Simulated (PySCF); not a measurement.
The numbers are results of PySCF with PBE-D3(BJ)/def2-TZVP // B3LYP-D3(BJ)/def2-TZVP, not measurements. Gas-phase values, no solvent. One relaxed conformer stands for a flexible species; it need not be the lowest. Excitations are Tamm–Dancoff values on a coarser integration grid. The basis has no diffuse functions, so Rydberg states are missing or too high.

Reference species (SMILES): `C(C=O)=O` (O–C–C–O torsion 180°) (neutral, multiplicity 1).

| Property | Value |
|---|---|
| S1–T1 gap (TDA) | 0.59 eV |
| HOMO | -6.24 eV |
| HOMO–LUMO gap | 1.97 eV |
| T1 excitation (TDA) | 1.63 eV |

After one change: the S1–T1 gap (TDA) rises by 0.07 eV; the HOMO falls by 1.29 eV; the HOMO–LUMO gap rises by 1.81 eV; the T1 excitation (TDA) goes up by 1.76 eV.

**Question.** What was changed between the two runs? The new species is one of these.
(A) `[C-]#[N+]C=O`
(B) `CC#CC=O`
(C) `O=CC(F)F` (O–C–C–F torsion 122°)
(D) `O=CB(O)O`

**Answer.** A, `[C-]#[N+]C=O`
